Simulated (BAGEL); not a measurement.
# C2H4ClF (SMILES FCCCl) at HF/3-21G (density fitting with cc-pvqz-jkfit)

What is the vertical electron affinity of C2H4ClF at HF/3-21G (density fitting with cc-pvqz-jkfit)? 

The calculation is run with BAGEL 1.2.2.

6 further runs of the same task are left out: 6 set aside as unsound or not needed.

### 1 Starting point

The species is C2H4ClF (8 atoms), meant as a singlet with charge 0. SMILES: `FCCCl`. The shape is that of a PBE0-D4/def2-TZVP optimisation. This is one conformer, not always the lowest.

Bond lengths: F1–C2 1.375 Å, C2–C3 1.501 Å, C3–Cl4 1.778 Å, C2–H5 1.093 Å, C2–H6 1.096 Å, C3–H7 1.090 Å, C3–H8 1.091 Å. Some angles: F1–C2–C3 110.9°, C2–C3–Cl4 112.2°, F1–C2–H5 108.3°, F1–C2–H6 108.0°, C3–C2–H5 111.2°, C3–C2–H6 109.0°, C2–C3–H7 110.7°, C2–C3–H8 109.7°, Cl4–C3–H7 107.4°, Cl4–C3–H8 107.5°.

### 2 A single-point energy at HF/3-21G (density fitting with cc-pvqz-jkfit)

Contents of hf.json:

```json
{ "bagel": [

{
  "title": "molecule",
  "basis": "3-21g",
  "df_basis": "cc-pvqz-jkfit",
  "angstrom": true,
  "geometry": [
    { "atom": "F", "xyz": [   -1.336980,    0.498150,    1.030500 ] },
    { "atom": "C", "xyz": [   -0.143560,    0.671020,    0.368890 ] },
    { "atom": "C", "xyz": [    0.300450,   -0.609920,   -0.275720 ] },
    { "atom": "Cl", "xyz": [   -0.759330,   -1.087620,   -1.620890 ] },
    { "atom": "H", "xyz": [   -0.273910,    1.462220,   -0.374180 ] },
    { "atom": "H", "xyz": [    0.609620,    0.981160,    1.102570 ] },
    { "atom": "H", "xyz": [    0.296790,   -1.425630,    0.446820 ] },
    { "atom": "H", "xyz": [    1.306920,   -0.489380,   -0.677980 ] }
  ]
},
{ "title": "hf" },
{ "title": "print", "file": "orbitals.molden", "orbitals": true }

]}
```

Launch:

```
$ BAGEL_NUM_THREADS=1 BAGEL hf.json > hf.out
```

Standard output:

```text
* using 1 threads per process

  ===============================================================
  ===============================================================

  *** Geometry ***

  { "atom" : "F", "xyz" : [     -2.526526,      0.941367,      1.947363 ] },
  { "atom" : "C", "xyz" : [     -0.271289,      1.268044,      0.697101 ] },
  { "atom" : "C", "xyz" : [      0.567768,     -1.152582,     -0.521035 ] },
  { "atom" : "Cl", "xyz" : [     -1.434926,     -2.055304,     -3.063038 ] },
  { "atom" : "H", "xyz" : [     -0.517615,      2.763195,     -0.707098 ] },
  { "atom" : "H", "xyz" : [      1.152015,      1.854124,      2.083555 ] },
  { "atom" : "H", "xyz" : [      0.560852,     -2.694050,      0.844367 ] },
  { "atom" : "H", "xyz" : [      2.469721,     -0.924794,     -1.281197 ] },

  Number of auxiliary basis functions:      670

  Since a DF basis is specified, we compute 2- and 3-index integrals:
    o Being stored without compression. Storage requirement is 0.012 GB

  Number of basis functions:       48
  Number of electrons      :       42

    * METHOD: MOLECULE                             0.39

  *** RHF ***

  === Nuclear Repulsion ===
   161.6720073805

      * DIIS with orbital gradients will be used.

  === RHF iteration (3-21g) ===
      0       -633.72885483          0.01994719           0.05
      1       -633.79846974          0.01067624           0.05
      2       -633.81659849          0.00160545           0.05
      3       -633.81732803          0.00024931           0.05
      4       -633.81735386          0.00007565           0.05
      5       -633.81735665          0.00001709           0.05
      6       -633.81735678          0.00000377           0.05
      7       -633.81735678          0.00000137           0.05
      8       -633.81735678          0.00000019           0.05
      9       -633.81735678          0.00000007           0.05
     10       -633.81735678          0.00000003           0.05
     11       -633.81735678          0.00000001           0.05
    * SCF iteration converged.

    * Permanent dipole moment:
           (   -1.262931,    -0.363396,    -0.320541) a.u.

    * METHOD: HF                                   0.75

    * METHOD: PRINT                                0.01

  ===============================================================
```

Run time: 1.3 s. Hardware: 1 thread of Arm Neoverse V1, shared host.

### 3 The doublet anion

Contents of job.json:

```json
{ "bagel": [

{
  "title": "molecule",
  "basis": "3-21g",
  "df_basis": "cc-pvqz-jkfit",
  "angstrom": true,
  "geometry": [
    { "atom": "F", "xyz": [      -1.336980,       0.498150,       1.030500 ] },
    { "atom": "C", "xyz": [      -0.143560,       0.671020,       0.368890 ] },
    { "atom": "C", "xyz": [       0.300450,      -0.609920,      -0.275720 ] },
    { "atom": "Cl", "xyz": [      -0.759330,      -1.087620,      -1.620890 ] },
    { "atom": "H", "xyz": [      -0.273910,       1.462220,      -0.374180 ] },
    { "atom": "H", "xyz": [       0.609620,       0.981160,       1.102570 ] },
    { "atom": "H", "xyz": [       0.296790,      -1.425630,       0.446820 ] },
    { "atom": "H", "xyz": [       1.306920,      -0.489380,      -0.677980 ] }
  ]
},

{ "title": "uhf", "charge": -1, "nopen": 1 },

{ "title": "print", "file": "orbitals.molden", "orbitals": true }

]}
```

Launch:

```
$ BAGEL_NUM_THREADS=1 BAGEL job.json > job.out
```

Standard output:

```text
* using 1 threads per process

  ===============================================================
  ===============================================================

  *** Geometry ***

  { "atom" : "F", "xyz" : [     -2.526526,      0.941367,      1.947363 ] },
  { "atom" : "C", "xyz" : [     -0.271289,      1.268044,      0.697101 ] },
  { "atom" : "C", "xyz" : [      0.567768,     -1.152582,     -0.521035 ] },
  { "atom" : "Cl", "xyz" : [     -1.434926,     -2.055304,     -3.063038 ] },
  { "atom" : "H", "xyz" : [     -0.517615,      2.763195,     -0.707098 ] },
  { "atom" : "H", "xyz" : [      1.152015,      1.854124,      2.083555 ] },
  { "atom" : "H", "xyz" : [      0.560852,     -2.694050,      0.844367 ] },
  { "atom" : "H", "xyz" : [      2.469721,     -0.924794,     -1.281197 ] },

  Number of auxiliary basis functions:      670

  Since a DF basis is specified, we compute 2- and 3-index integrals:
    o Being stored without compression. Storage requirement is 0.012 GB

  Number of basis functions:       48
  Number of electrons      :       42

    * METHOD: MOLECULE                             0.39

  *** Open-shell HF ***

  === Nuclear Repulsion ===
   161.6720073805

      * DIIS with orbital gradients will be used.

  === UHF iteration (3-21g) ===
      0       -633.54176295          0.04251688           0.11
      1       -633.63777769          0.01917519           0.11
      2       -633.65351803          0.01007357           0.11
      3       -633.65804021          0.00111404           0.11
      4       -633.65851132          0.00036296           0.11
      5       -633.65863394          0.00019616           0.11
      6       -633.65870178          0.00006684           0.11
      7       -633.65871767          0.00004222           0.11
      8       -633.65872444          0.00002214           0.11
      9       -633.65872708          0.00000699           0.11
     10       -633.65872721          0.00000369           0.11
     11       -633.65872723          0.00000205           0.11
     12       -633.65872725          0.00000094           0.11
     13       -633.65872725          0.00000041           0.11
     14       -633.65872725          0.00000019           0.11
     15       -633.65872725          0.00000011           0.11
     16       -633.65872725          0.00000005           0.11
     17       -633.65872725          0.00000003           0.11
     18       -633.65872725          0.00000001           0.11
     19       -633.65872725          0.00000001           0.11
    * SCF iteration converged.

    * S^2 (UHF) is 0.7589

    * Permanent dipole moment:
           (   -0.750074,    -1.053412,    -1.172104) a.u.

    * METHOD: UHF                                  2.27

    * METHOD: PRINT                                0.01

  ===============================================================
```

It took 2.8 s on 1 thread of Arm Neoverse V1, shared host.

### 4 Results

Level: HF/3-21G (density fitting with cc-pvqz-jkfit).

| quantity | value |
| --- | --- |
| singlet C2H4ClF: total energy | -633.81736 Eh |
| singlet C2H4ClF: dipole moment | 3.44 D |
| singlet C2H4ClF: HOMO energy | -12.05 eV |
| singlet C2H4ClF: LUMO energy | 5.38 eV |
| singlet C2H4ClF: HOMO–LUMO gap | 17.43 eV |
| doublet anion: total energy | -633.65873 Eh |
| doublet anion: ⟨S²⟩ | 0.759 |
| vertical electron affinity (to the doublet anion) | -4.317 eV |

**Reading.** The anion lies 4.32 eV (416 kJ/mol) above the neutral: the electron isn't bound at this level, and such a value depends on the basis. Without diffuse functions anions come out too high. Hartree–Fock misses the correlation that binds many anions.
